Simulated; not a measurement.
**GeSe (Pnma, No. 62): band gap by level of theory**

No measured gap is used here.

| level (code) | value (eV) | cell (Å³/atom) |
|---|---|---|
| LDA | 0.28 (indirect) | 21.37 |
| PBE | 0.88 (indirect) | 24.60 |
| PBEsol | 0.38 (indirect) | 22.02 |
| HSE06 | 1.38 (direct) | 24.22 |
| PBE0 | 1.52 (indirect) | 22.02 |
| G0W0@HSE06 | 1.57 (direct) | 22.91 |
| G0W0@PBEsol+SOC | 1.07 | 22.91 |

Computed values are for a static lattice. Spin–orbit coupling is included only where a level's name says +SOC; with heavier elements it mostly lowers gaps and can invert bands.  LDA: LDA has no dispersion term either, though it tends to give short spacings of layers, chains or molecules. PBE, HSE06: for a layered or molecular solid the relaxed cell lies over 5 % above the published volume, where the minimum can be shallow. PBE, PBEsol, HSE06, PBE0: the cell comes from a level without a dispersion term, which matters for the spacing of layers, chains or molecules. G0W0@HSE06, G0W0@PBEsol+SOC: filled d or f shells below the valence bands can shift G0W0 gaps through exchange with them, which wasn't tested here. G0W0@HSE06: GW on a hybrid start was not checked against another program. G0W0@PBEsol+SOC: spin–orbit coupling enters as the shift of the gap found with a semilocal functional. Values are at the level's own relaxed cell; PBE0 at the PBEsol cell; G0W0@HSE06 at the measured cell; G0W0@PBEsol+SOC at the measured cell. Cutoffs and k meshes differ between the levels. HSE06 and PBE0 were run on a coarse 2×6×6 mesh and G0W0@HSE06 on 2×4×4, which can miss the true band edges: these gaps may be somewhat too high, and their direct or indirect labels aren't settled. The program's density-functional and Hartree–Fock values are scalar-relativistic unless marked +SOC, with PAW data made under PBE.

The program is a first-principles code.
